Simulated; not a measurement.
Stretching the O1–H2 bond and 1 like it together in H2O (SMILES O) (multiplicity 1 held, fragments rigid). Energies count from the point at 0.963 Å.
Geometry at that point (charge 0, multiplicity 1):
```xyz
3

O     -0.001     0.117     0.000
H     -0.763    -0.471     0.000
H      0.767    -0.464     0.000
```

Signs of static correlation in cc-pVDZ, from runs.

```csv
R (Å),T1 of restricted CCSD,⟨S²⟩ of UHF,largest double amplitude of restricted CCSD
0.770,0.004,0.000,0.047
0.866,0.005,0.000,0.050
0.963,0.006,0.000,0.051
1.059,0.008,0.000,0.051
1.155,0.010,0.000,0.056
1.300,0.015,0.000,0.083
1.444,0.020,0.833,0.120
1.685,0.029,[?],0.205
1.925,0.036,1.786,0.309
2.214,0.049,1.920,0.456
2.599,0.061,1.980,[?]
3.081,0.069,1.999,0.738
```

**Question.** Complete the blanks.

**Answer.** 
- 1.685, ⟨S²⟩ of UHF: 1.512
- 2.599, largest double amplitude of restricted CCSD: 0.625

Doubts at one or more of the structures used: a restricted determinant that unrestricted orbitals would lower (R-CCSD(T)/cc-pVDZ); other coupled-cluster roots lie near (R-CCSD(T)/cc-pVDZ); T1 above 0.05 (R-CCSD(T)/cc-pVDZ, U-CCSD(T)/cc-pVDZ); a spin-contaminated determinant (U-CCSD(T)/cc-pVDZ); the program's own flag: large difference (U-CCSD(T)/cc-pVDZ).
